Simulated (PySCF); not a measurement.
## Basis-set dependence of population analyses: `CC(C)C=O`

Compound: C4H8O.
Atom-mapped SMILES: `[CH3:1][CH:2]([CH3:3])[CH:4]=[O:5]` (hydrogens: H6, H7, H8 on C1; H9 on C2; H10, H11, H12 on C3; H13 on C4)

PBE0 throughout (PySCF), one geometry, spherical d and f functions. Isolated species at its PBE0-D3(BJ)/def2-SVP geometry (one conformer only). Atoms taken as equivalent share a column and are averaged.

Mulliken charges (e):

```csv
basis,functions,C1/C3,C2,C4,O5,H6 (×6),H9,H13
STO-3G,33,-0.231,-0.077,+0.099,-0.184,+0.081,+0.084,+0.053
6-31G,61,-0.482,-0.264,+0.232,-0.376,+0.175,+0.192,+0.128
6-31G*,86,-0.526,-0.234,+0.244,-0.372,+0.184,+0.188,+0.121
def2-SVP,110,-0.045,-0.237,+0.162,-0.210,+0.050,+0.063,+0.013
pcSseg-1,125,-0.236,-0.422,+0.284,-0.345,+0.123,+0.147,+0.073
"6-311+G(2d,p)",183,-0.547,+0.173,+0.129,-0.365,+0.156,+0.119,+0.102
def2-TZVP,203,-0.384,+0.026,+0.072,-0.265,+0.129,+0.092,+0.070
```

IAO charges (e):

```
        basis  functions   C1/C3      C2      C4      O5  H6 (×6)      H9     H13
       STO-3G         33  -0.389  -0.166  +0.086  -0.179   +0.135  +0.142  +0.086
        6-31G         61  -0.432  -0.147  +0.222  -0.360   +0.149  +0.153  +0.099
       6-31G*         86  -0.411  -0.146  +0.266  -0.380   +0.142  +0.145  +0.083
     def2-SVP        110  -0.400  -0.144  +0.265  -0.375   +0.139  +0.143  +0.080
     pcSseg-1        125  -0.410  -0.148  +0.269  -0.387   +0.142  +0.146  +0.086
6-311+G(2d,p)        183  -0.424  -0.148  +0.273  -0.397   +0.147  +0.150  +0.090
    def2-TZVP        203  -0.424  -0.149  +0.275  -0.395   +0.147  +0.149  +0.088
```

Hirshfeld charges (e):

| basis | functions | C1/C3 | C2 | C4 | O5 | H6 (×6) | H9 | H13 |
| --- | --- | --- | --- | --- | --- | --- | --- | --- |
| STO-3G | 33 | -0.041 | +0.008 | +0.096 | -0.139 | +0.016 | +0.017 | +0.003 |
| 6-31G | 61 | -0.100 | -0.011 | +0.133 | -0.223 | +0.038 | +0.043 | +0.032 |
| 6-31G* | 86 | -0.099 | -0.014 | +0.134 | -0.225 | +0.038 | +0.044 | +0.032 |
| def2-SVP | 110 | -0.113 | -0.021 | +0.136 | -0.213 | +0.041 | +0.046 | +0.032 |
| pcSseg-1 | 125 | -0.114 | -0.027 | +0.137 | -0.218 | +0.042 | +0.048 | +0.037 |
| 6-311+G(2d,p) | 183 | -0.113 | -0.037 | +0.130 | -0.224 | +0.044 | +0.053 | +0.041 |
| def2-TZVP | 203 | -0.117 | -0.034 | +0.131 | -0.221 | +0.044 | +0.053 | +0.039 |

Some averages cover members that differ in this geometry, most widely: C1/C3, Mulliken in 6-311+G(2d,p) -0.574 to -0.519; C1/C3, Mulliken in def2-SVP -0.067 to -0.024; C1/C3, Mulliken in pcSseg-1 -0.254 to -0.219 e.

Q: Which scheme is steadiest as the basis changes?

A: Largest range over the bases for any column: Hirshfeld 0.09 e, IAO 0.22 e, Mulliken 0.60 e. Hirshfeld charges move least and Mulliken charges most, counted in e. Without the minimal STO-3G basis the ranges are Hirshfeld 0.03, IAO 0.05, Mulliken 0.60 e.

Q: How much do the charges still move between the two largest bases, 6-311+G(2d,p) and def2-TZVP?

A: At most, over all atoms: Mulliken 0.201 e, IAO 0.002 e, Hirshfeld 0.004 e.

Q: What do the same runs give for the total energy, the frontier levels and the dipole moment?

A: 
| basis | energy (Eh) | HOMO (eV) | LUMO (eV) | μ (D) |
| --- | --- | --- | --- | --- |
| STO-3G | -229.2722 | -4.28 | 2.79 | 1.64 |
| 6-31G | -232.1113 | -7.15 | -0.44 | 2.83 |
| 6-31G* | -232.1780 | -7.08 | -0.25 | 2.60 |
| def2-SVP | -232.0144 | -7.24 | -0.45 | 2.60 |
| pcSseg-1 | -232.1574 | -7.35 | -0.60 | 2.76 |
| 6-311+G(2d,p) | -232.2520 | -7.38 | -0.76 | 2.84 |
| def2-TZVP | -232.2702 | -7.35 | -0.65 | 2.76 |

The dipole is fixed by the density alone, so its range of 1.20 D shows that the density itself changes with the basis, not only its division among atoms.

Wall-clock times with 13 atoms in the input: PBE0/STO-3G NMR shielding, 4.1 s; PBE0/6-31G NMR shielding, 7.4 s; PBE0/pcSseg-1 NMR shielding, 8.4 s; PBE0/6-31G* NMR shielding, 9.2 s; PBE0/def2-SVP NMR shielding, 13 s; PBE0/6-311+G(2d,p) NMR shielding, 26 s; PBE0/def2-TZVP NMR shielding, 33 s. They ran on one thread (processor not recorded). Each time covers all that its run computed.
